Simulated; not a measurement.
# What a trial cell of NbAu2 relaxes into

The calculation used DFT PBE, scalar-relativistic, plane waves, PAW. Cutoff 420 eV, Γ-centred k mesh, Gaussian smearing, no spin polarisation in the final step.

NbAu2 was placed on the cubic Laves (C15) structure type (Fd-3m, No. 227), with Nb in place of Mg, Au in place of Cu, at a guessed volume.

```
CELL_PARAMETERS angstrom
0.00000 3.70732 3.70732
3.70732 0.00000 3.70732
3.70732 3.70732 0.00000
ATOMIC_POSITIONS crystal
Nb 0.00000 0.00000 0.00000
Nb 0.25000 0.25000 0.25000
Au 0.62500 0.62500 0.62500
Au 0.12500 0.62500 0.62500
Au 0.62500 0.62500 0.12500
Au 0.62500 0.12500 0.62500
```

Steps on the 4×4×4 mesh (6 atoms). 5 of 5 steps are shown, and the free energy counts from the last. Trial steps that were taken back and renewals of the plane-wave basis can be among the rows.

| step | ΔF (meV/atom) | V (Å³/atom) | P (GPa) |
| --- | --- | --- | --- |
| 1 | 68.3 | 16.98 | 16.59 |
| 2 | 34.0 | 19.59 | -8.52 |
| 3 | 1.5 | 18.62 | -1.70 |
| 4 | 0.4 | 18.40 | 0.26 |
| 5 | 0.0 | 18.40 | 0.24 |

A final relaxation ran on a 8×8×8 mesh. The relaxed crystal, Fd-3m (No. 227):

Space group Fd-3m:1 (No. 227). a = 7.620 Å, b = 7.620 Å, c = 7.620 Å, α = 90.00°, β = 90.00°, γ = 90.00°
| atom | site | symmetry | x | y | z |
| --- | --- | --- | --- | --- | --- |
| Nb | 8b | -43m | 0.0000 | 0.0000 | 0.5000 |
| Au | 16c | .-3m | 0.1250 | 0.1250 | 0.1250 |

```yaml
Volume_per_atom: 18.44 Å³
Density: 14.62 g/cm³
Energy_over_the_elements: 0.32 eV/atom
Gap_on_the_8×8×8_mesh: 0 eV (a metal)
```

Formation energies are uncorrected and refer to the elements' standard structures at the same level.

The final run used a 8×8×8 mesh on its 6-atom cell and 0.10 eV smearing. The k mesh leaves about 4 meV/atom of noise in metals. Spin–orbit coupling is left out.

A structure relaxed within its symmetry needn't be a true minimum.

Cost: 3 runs of about 2.1 core-minutes in all, on Intel Xeon Platinum 8259CL (Skylake/Cascade Lake) (shared hosts).